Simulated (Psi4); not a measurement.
# UTeter93/def2-TZVPD (density fitting) run of BNH3S (SMILES N[B]S)

What is the vertical doublet–quartet gap of BNH3S at UTeter93/def2-TZVPD (density fitting)? 

The calculation is run with Psi4 1.11.

1 further run of the same task is left out (it didn't finish).

**1. The molecule**

The species is BNH3S (6 atoms), meant as a doublet with charge 0. As SMILES, `N[B]S`. Geometry: relaxed at PBE0-D4/def2-TZVP. This is a higher conformer, about 7 kJ/mol above the lowest found by a separate search.

Bond lengths: N1–B2 1.380 Å, B2–S3 1.779 Å, N1–H4 1.005 Å, N1–H5 1.010 Å, S3–H6 1.355 Å. Angles: N1–B2–S3 132.0°, B2–N1–H4 122.5°, B2–N1–H5 124.0°, B2–S3–H6 100.0°, H4–N1–H5 113.6°.

**2. Energy and gradient at UTeter93/def2-TZVPD (density fitting)**

run.py

```python
import numpy as np
from ase.calculators.psi4 import Psi4
from ase import Atoms

atoms = Atoms(['N', 'B', 'S', 'H', 'H', 'H'], positions=[
    [-0.621200, 0.083000, -0.756700],
    [-0.538400, -0.445500, 0.515700],
    [0.781100, -0.475200, 1.709200],
    [-1.454200, 0.016000, -1.315600],
    [0.135500, 0.569200, -1.216600],
    [1.739200, 0.188500, 1.017800],
])
calc = Psi4(atoms=atoms, method='teter93', basis='def2-TZVPD', memory='1600MB', num_threads=1, charge=0, multiplicity=2, label='psi4-calc', reference='uks')
calc.psi4.set_options({'scf_type': 'disk_df'})
atoms.calc = calc

forces = atoms.get_forces()
print(f'energy: {atoms.get_potential_energy():.6f} eV')
print('forces / eV A^-1')
print(np.round(forces, 5))
```

Started as:

```bash
$ python run.py
```

psi4-calc.dat:

```text
[...]
  Running in c1 symmetry.
[...]
  Nuclear repulsion =   81.705212903495422
[...]
  Multiplicity = 2
[...]
  Nalpha       = 16
  Nbeta        = 15
[...]
    Number of basis functions: 147
[...]
   @DF-UKS iter   1:  -477.03635794250698    1.27207e-01   7.36988e-03 ADIIS/DIIS
[...]
   @DF-UKS iter  13:  -477.52922627211370   -1.32445e-11   7.85753e-09 DIIS
[...]
   @S^2 Observed:                7.530606218E-01
[...]
    Orbital Energies [Eh]
    ---------------------
    Alpha Occupied:
       1A    -87.704403     2A    -13.877861     3A     -7.637334
       4A     -6.467961     5A     -5.693056     6A     -5.687774
       7A     -5.684771     8A     -0.807844     9A     -0.676045
      10A     -0.482169    11A     -0.479122    12A     -0.407806
      13A     -0.308779    14A     -0.302286    15A     -0.234848
      16A     -0.166693
    Alpha Virtual:
      17A     -0.036347    18A     -0.027842    19A     -0.015213
      20A      0.011500    21A      0.020759    22A      0.034680
      23A      0.045869    24A      0.054626    25A      0.078070
[...]
  @DF-UKS Final Energy:  -477.52922627211370
   => Energetics <=
    Nuclear Repulsion Energy =             81.7052129034954220
    One-Electron Energy =                -821.2415257355851281
    Two-Electron Energy =                 297.6045512945337350
    DFT Exchange-Correlation Energy =     -35.5974647345577324
    Empirical Dispersion Energy =           0.0000000000000000
    VV10 Nonlocal Energy =                  0.0000000000000000
    Total Energy =                       -477.5292262721137035
[...]
 Multipole Moments:
 ------------------------------------------------------------------------------------
     Multipole            Electronic (a.u.)      Nuclear  (a.u.)        Total (a.u.)
 ------------------------------------------------------------------------------------
 L = 1.  Multiply by 2.5417464519 to convert [e a0] to [Debye]
 Dipole X            :         -0.4818478            0.5922205            0.1103727
 Dipole Y            :         -1.2213830            1.7068750            0.4854920
 Dipole Z            :          2.3661580           -3.3761225           -1.0099645
 Magnitude           :                                                    1.1260164
[...]
  -Total Gradient:
     Atom            X                  Y                   Z
    ------   -----------------  -----------------  -----------------
       1        0.000738901739     0.006534256255    -0.014226034487
       2       -0.005557546812    -0.001903151832    -0.000409399366
       3        0.010587533220     0.004229817448    -0.000587668926
       4        0.008777475599     0.000658632932     0.005990416070
       5       -0.008968532260    -0.005468823645     0.004781515250
       6       -0.005628438015    -0.004072748865     0.004458044234
[...]
```

On the terminal:

```text
energy: -12994.232114 eV
forces / eV A^-1
[[-0.038   -0.336    0.73153]
 [ 0.28578  0.09786  0.02105]
 [-0.54443 -0.21751  0.03022]
 [-0.45136 -0.03387 -0.30804]
 [ 0.46118  0.28122 -0.24588]
 [ 0.28943  0.20943 -0.22924]]
```

Run time: 13 s. Hardware: 1 thread of Intel Xeon Platinum 8488C (Sapphire Rapids), shared host; peak memory 0.43 GiB.

**3. The quartet, same level**

bh3ns.json

```json
{
  "schema_name": "qcschema_input",
  "schema_version": 1,
  "molecule": {
    "schema_name": "qcschema_molecule",
    "schema_version": 2,
    "symbols": ["N", "B", "S", "H", "H", "H"],
    "geometry": [-1.17389787, 0.15684727, -1.42995576, -1.01742855, -0.84187299, 0.97453176, 1.47606508, -0.89799785, 3.22991989, -2.74803973, 0.03023562, -2.48612369, 0.25605789, 1.07563211, -2.2990408, 3.28661168, 0.35621337, 1.92336325],
    "molecular_charge": 0,
    "molecular_multiplicity": 4,
    "fix_symmetry": "c1"
  },
  "driver": "gradient",
  "model": {
    "method": "teter93",
    "basis": "def2-TZVPD"
  },
  "keywords": {
    "reference": "uks",
    "scf_type": "disk_df"
  }
}
```

Started as:

```bash
$ psi4 --qcschema bh3ns.json -n 1 --memory 1600MB
```

stdout:

```text
[...]
  Running in c1 symmetry.
[...]
  Nuclear repulsion =   81.705212910576165
[...]
  Multiplicity = 4
[...]
  Nalpha       = 17
  Nbeta        = 14
[...]
    Number of basis functions: 147
[...]
   @DF-UKS iter   1:  -476.70912386280872    4.54442e-01   7.80588e-03 DIIS/ADIIS
[...]
   @DF-UKS iter  17:  -477.33202627736489   -5.00222e-12   2.16983e-09 DIIS
[...]
   @S^2 Observed:                3.753595815E+00
[...]
    Orbital Energies [Eh]
    ---------------------
    Alpha Occupied:
       1A    -87.764472     2A    -13.902640     3A     -7.692368
       4A     -6.415128     5A     -5.748045     6A     -5.745964
       7A     -5.739922     8A     -0.827835     9A     -0.715643
      10A     -0.495979    11A     -0.489618    12A     -0.429587
      13A     -0.339844    14A     -0.330693    15A     -0.284880
      16A     -0.151745    17A     -0.045216
    Alpha Virtual:
      18A     -0.041415    19A     -0.027532    20A     -0.001434
      21A      0.016279    22A      0.025084    23A      0.034736
      24A      0.047291    25A      0.065331    26A      0.069561
[...]
  @DF-UKS Final Energy:  -477.33202627736489
   => Energetics <=
    Nuclear Repulsion Energy =             81.7052129105761651
    One-Electron Energy =                -820.3496672991464038
    Two-Electron Energy =                 296.8916843535756129
    DFT Exchange-Correlation Energy =     -35.5792562423702350
    Empirical Dispersion Energy =           0.0000000000000000
    VV10 Nonlocal Energy =                  0.0000000000000000
    Total Energy =                       -477.3320262773648892
[...]
 Multipole Moments:
 ------------------------------------------------------------------------------------
     Multipole            Electronic (a.u.)      Nuclear  (a.u.)        Total (a.u.)
 ------------------------------------------------------------------------------------
 L = 1.  Multiply by 2.5417464519 to convert [e a0] to [Debye]
 Dipole X            :         -0.0325206            0.5922205            0.5596999
 Dipole Y            :         -1.0851654            1.7068750            0.6217095
 Dipole Z            :          2.4399587           -3.3761225           -0.9361638
 Magnitude           :                                                    1.2554638
[...]
  -Total Gradient:
     Atom            X                  Y                   Z
    ------   -----------------  -----------------  -----------------
       1       -0.004135870913    -0.022002007263     0.046495987714
       2        0.017844539487     0.033966723787    -0.062026163299
       3        0.000091249720     0.001183606583    -0.002599950966
       4        0.009120886342     0.000180595945     0.007387144255
       5       -0.009271481057    -0.006943465293     0.007874714695
       6       -0.013699446827    -0.006407500911     0.002875621849
[...]
```

The result, in JSON:

```text
{
 "driver": "gradient",
 "model": {
  "method": "teter93",
  "basis": "def2-TZVPD"
 },
 "success": true,
 "return_result": [-0.004135870913251995, -0.022002007262584472, 0.04649598771423656, 0.01784453948661227, 0.03396672378713368, -0.06202616329889844, 9.124972028254526e-05, 0.0011836065832349085, -0.002599950965704867, 0.00912088634219535, 0.00018059594497846568, 0.007387144254713207, -0.009271481056878805, -0.006943465292539058, 0.007874714695019575, -0.013699446827192985, -0.006407500911027833, 0.0028756218494597613],
 "properties": {
  "calcinfo_nbasis": 147,
  "calcinfo_nmo": 147,
  "calcinfo_nalpha": 17,
  "calcinfo_nbeta": 14,
  "calcinfo_natom": 6,
  "nuclear_repulsion_energy": 81.70521291057617,
  "return_energy": -477.3320262773649,
  "return_gradient": [-0.004135870913251995, -0.022002007262584472, 0.04649598771423656, 0.01784453948661227, 0.03396672378713368, -0.06202616329889844, 9.124972028254526e-05, 0.0011836065832349085, -0.002599950965704867, 0.00912088634219535, 0.00018059594497846568, 0.007387144254713207, -0.009271481056878805, -0.006943465292539058, 0.007874714695019575, -0.013699446827192985, -0.006407500911027833, 0.0028756218494597613],
  "scf_one_electron_energy": -820.3496672991464,
  "scf_two_electron_energy": 296.8916843535756,
  "scf_xc_energy": -35.579256242370235,
  "scf_dipole_moment": [0.559699908268527, 0.6217095086986393, -0.9361638091878359],
  "scf_total_energy": -477.3320262773649,
  "scf_total_gradient": [-0.004135870913251995, -0.022002007262584472, 0.04649598771423656, 0.01784453948661227, 0.03396672378713368, -0.06202616329889844, 9.124972028254526e-05, 0.0011836065832349085, -0.002599950965704867, 0.00912088634219535, 0.00018059594497846568, 0.007387144254713207, -0.009271481056878805, -0.006943465292539058, 0.007874714695019575, -0.013699446827192985, -0.006407500911027833, 0.0028756218494597613],
  "scf_iterations": 17
 }
}
```

Run time: 15 s. Hardware: 1 thread of Intel Xeon Platinum 8488C (Sapphire Rapids), shared host; peak memory 0.42 GiB.

**4. Summary of results**

Level: UTeter93/def2-TZVPD (density fitting).

| quantity | value |
| --- | --- |
| doublet: total energy | -477.52923 Eh |
| doublet: dipole moment | 2.86 D |
| doublet: HOMO energy (highest over α and β) | -4.54 eV |
| doublet: LUMO energy (lowest over α and β) | -2.89 eV |
| doublet: ⟨S²⟩ | 0.753 |
| doublet: largest force on an atom | 0.806 eV/Å |
| quartet: total energy | -477.33203 Eh |
| quartet: dipole moment | 3.19 D |
| quartet: HOMO energy (highest over α and β) | -1.23 eV |
| quartet: ⟨S²⟩ | 3.754 |
| quartet: largest force on an atom | 3.750 eV/Å |
| vertical energy of the quartet above the doublet | 5.366 eV |

What this shows: At this shape the quartet lies 5.37 eV (518 kJ/mol) above the doublet. The largest force (doublet) is 0.81 eV/Å: the shape isn't a stationary point for this species at this level.
